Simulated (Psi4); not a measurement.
# UB3LYP/6-31G(d) (Cartesian functions) run of CHF2O (SMILES [O]C(F)F)

What is the vertical ionisation energy of CHF2O at UB3LYP/6-31G* (Cartesian functions)? 

The calculation is run with Psi4 1.11.

### 1 The molecule

CHF2O has 5 atoms, charge 0, and is taken as a doublet. SMILES: `[O]C(F)F`. Geometry: relaxed at PBE0-D4/def2-TZVP.

Bond lengths: O1–C2 1.320 Å, C2–F3 1.347 Å, C2–F4 1.347 Å, C2–H5 1.113 Å. Angles: O1–C2–F3 113.9°, O1–C2–F4 113.9°, F3–C2–F4 106.7°, O1–C2–H5 103.3°, F3–C2–H5 109.5°, F4–C2–H5 109.5°.

### 2 Energy and gradient at UB3LYP/6-31G(d) (Cartesian functions)

Contents of chf2o.xyz:

```xyz
5
CHF2O
O     -0.541600    -0.387700     1.137900
C      0.011000     0.001200     0.004100
F      1.102700    -0.708000    -0.342800
F     -0.825400    -0.034200    -1.051500
H      0.303300     1.055000     0.210800
```

Contents of run.py:

```python
import psi4

psi4.set_memory(1600000000)
psi4.set_num_threads(1)
psi4.core.set_output_file('run.log', False)

with open('chf2o.xyz') as f:
    atoms = ''.join(f.readlines()[2:])
mol = psi4.geometry('0 2\n' + atoms + 'symmetry c1\nno_reorient\nno_com')

options = {'basis': '6-31G*', 'reference': 'uks', 'puream': False, 'e_convergence': 1e-09, 'd_convergence': 1e-08, 'scf_type': 'pk', 'dft_radial_points': 99, 'dft_spherical_points': 590, 'maxiter': 200}
psi4.set_options(options)

result, w = psi4.gradient('B3LYP', molecule=mol, return_wfn=True)
psi4.oeprop(w, 'QUADRUPOLE', 'LOWDIN_CHARGES', 'MULLIKEN_CHARGES')
print('gradient / Eh bohr^-1')
print(result.np.round(6))
print(f'energy = {w.energy():.10f} Eh')
```

Started as:

```bash
$ python run.py
```

run.log:

```text
[...]
  Running in c1 symmetry.
[...]
  Nuclear repulsion =  125.371685221319382
[...]
  Multiplicity = 2
[...]
  Nalpha       = 17
  Nbeta        = 16
[...]
    Number of basis functions: 62
[...]
   @UKS iter   1:  -313.40700741738829   -2.40906e-01   8.56154e-03 DIIS/ADIIS
[...]
   @UKS iter  14:  -313.52862848084368   -1.13687e-13   8.72481e-09 DIIS
[...]
   @S^2 Observed:                7.529213415E-01
[...]
  @UKS Final Energy:  -313.52862848084368
   => Energetics <=
    Nuclear Repulsion Energy =            125.3716852213193818
    One-Electron Energy =                -682.7174007574980124
    Two-Electron Energy =                 272.3374723016121948
    DFT Exchange-Correlation Energy =     -28.5203852462772254
    Empirical Dispersion Energy =           0.0000000000000000
    VV10 Nonlocal Energy =                  0.0000000000000000
    Total Energy =                       -313.5286284808436790
[...]
  -Total Gradient:
     Atom            X                  Y                   Z
    ------   -----------------  -----------------  -----------------
       1        0.004588897120     0.002523686303    -0.010067841923
       2       -0.002427638501    -0.005861804242     0.001009214925
       3       -0.008953855762     0.004958982409     0.001950159242
       4        0.006908900552    -0.000582618448     0.007773902094
       5       -0.000110819658    -0.001034219276    -0.000675593318
[...]
 Multipole Moments:
 ------------------------------------------------------------------------------------
     Multipole            Electronic (a.u.)      Nuclear  (a.u.)        Total (a.u.)
 ------------------------------------------------------------------------------------
 L = 1.  Multiply by 2.5417464519 to convert [e a0] to [Debye]
 Dipole X            :          2.9295806           -2.7737400            0.1558406
 Dipole Y            :         16.9938223          -16.4769000            0.5169223
 Dipole Z            :          6.1336173           -6.0662098            0.0674075
 Magnitude           :                                                    0.5440944
 L = 2.  Multiply by 1.3450342976 to convert [e a0^2] to [Debye ang]
 Quadrupole XX       :        -86.0535825           69.6873783          -16.3662042
 Quadrupole XY       :         17.7189685          -17.0427606            0.6762080
[...]
  Mulliken Charges: (a.u.)
   Center  Symbol    Alpha    Beta     Spin     Total
       1     O     4.56839  3.67224  0.89615 -0.24063
       2     C     2.69554  2.72440 -0.02886  0.58006
       3     F     4.63395  4.61928  0.01467 -0.25322
       4     F     4.63394  4.61927  0.01467 -0.25321
       5     H     0.46818  0.36481  0.10337  0.16701
   Total alpha = 17.00000, Total beta = 16.00000, Total charge =  0.00000
  Lowdin Charges: (a.u.)
   Center  Symbol    Alpha    Beta     Spin     Total
       1     O     4.48462  3.60467  0.87995 -0.08929
[...]
```

Standard output:

```text
gradient / Eh bohr^-1
[[ 0.004589  0.002524 -0.010068]
 [-0.002428 -0.005862  0.001009]
 [-0.008954  0.004959  0.00195 ]
 [ 0.006909 -0.000583  0.007774]
 [-0.000111 -0.001034 -0.000676]]
energy = -313.5286284808 Eh
```

Wall time 11 s (1 thread of Intel Xeon 6975P-C (Granite Rapids), shared host); peak memory 0.71 GiB.

### 3 The singlet cation: the energy at B3LYP/6-31G(d) (Cartesian functions)

Contents of calc.in:

```
memory 1600 MB

molecule m {
  1 1
  O
  C 1 r2
  F 2 r3 1 a3
  F 2 r4 1 a4 3 d4
  H 2 r5 1 a5 3 d5

  r2 = 1.319891
  r3 = 1.347261
  a3 = 113.91207
  r4 = 1.34726
  a4 = 113.91551
  d4 = 122.72664
  r5 = 1.11295
  a5 = 103.26211
  d5 = -118.63526
  symmetry c1
}

set globals {
  basis                6-31G*
  puream               false
  e_convergence        1e-09
  d_convergence        1e-08
  scf_type             pk
  dft_radial_points    99
  dft_spherical_points 590
}

energy('b3lyp')
```

Started as:

```bash
$ psi4 -n 1 calc.in calc.out
```

calc.out:

```text
[...]
  Running in c1 symmetry.
[...]
  Nuclear repulsion =  125.371699627692308
[...]
  Multiplicity = 1
[...]
  Nalpha       = 16
  Nbeta        = 16
[...]
    Number of basis functions: 62
[...]
   @RKS iter   1:  -312.95931348947215    2.06789e-01   6.07724e-03 DIIS/ADIIS
[...]
   @RKS iter  15:  -313.01780239882407   -3.41061e-13   1.09747e-09 DIIS
[...]
    Orbital Energies [Eh]
    ---------------------
    Doubly Occupied:
       1A    -25.055779     2A    -25.055774     3A    -19.652338
       4A    -10.761561     5A     -1.603781     6A     -1.529208
       7A     -1.429995     8A     -1.021788     9A     -0.917936
      10A     -0.888637    11A     -0.873684    12A     -0.756633
      13A     -0.749420    14A     -0.724267    15A     -0.719478
      16A     -0.694985
[...]
  @RKS Final Energy:  -313.01780239882407
   => Energetics <=
    Nuclear Repulsion Energy =            125.3716996276923084
    One-Electron Energy =                -671.7356188904431065
    Two-Electron Energy =                 261.4526376489864106
    DFT Exchange-Correlation Energy =     -28.1065207850597361
    Empirical Dispersion Energy =           0.0000000000000000
    VV10 Nonlocal Energy =                  0.0000000000000000
    Total Energy =                       -313.0178023988240739
[...]
 Multipole Moments:
 ------------------------------------------------------------------------------------
     Multipole            Electronic (a.u.)      Nuclear  (a.u.)        Total (a.u.)
 ------------------------------------------------------------------------------------
 L = 1.  Multiply by 2.5417464519 to convert [e a0] to [Debye]
 Dipole X            :          0.5648527           -1.6047556           -1.0399029
 Dipole Y            :         -0.3084153            0.8762680            0.5678527
 Dipole Z            :          0.5910793           -0.7988270           -0.2077477
 Magnitude           :                                                    1.2029189
[...]
```

It took 6.9 s on 1 thread of Intel Xeon 6975P-C (Granite Rapids), shared host; peak memory 0.71 GiB.

### 4 Outcome

Level: UB3LYP/6-31G* (Cartesian functions).

| quantity | value |
| --- | --- |
| doublet CHF2O: total energy | -313.52863 Eh |
| doublet CHF2O: dipole moment | 1.38 D |
| doublet CHF2O: HOMO energy (highest over α and β) | -9.37 eV |
| doublet CHF2O: LUMO energy (lowest over α and β) | -5.46 eV |
| doublet CHF2O: ⟨S²⟩ | 0.753 |
| doublet CHF2O: largest force on an atom | 0.584 eV/Å |
| singlet cation: total energy | -313.01780 Eh |
| singlet cation: HOMO energy | -18.91 eV |
| singlet cation: LUMO energy | -16.89 eV |
| singlet cation: HOMO–LUMO gap | 2.02 eV |
| vertical ionisation energy (to the singlet cation) | 13.900 eV |

What this shows: The vertical ionisation energy comes to 13.90 eV (321 kcal/mol). The largest force (doublet CHF2O) is 0.58 eV/Å: the shape isn't a stationary point for this species at this level. Only the singlet of the ionised species was computed; a triplet could lie lower. Mulliken charges (doublet CHF2O) run from -0.25 on F3 to +0.58 on C2.
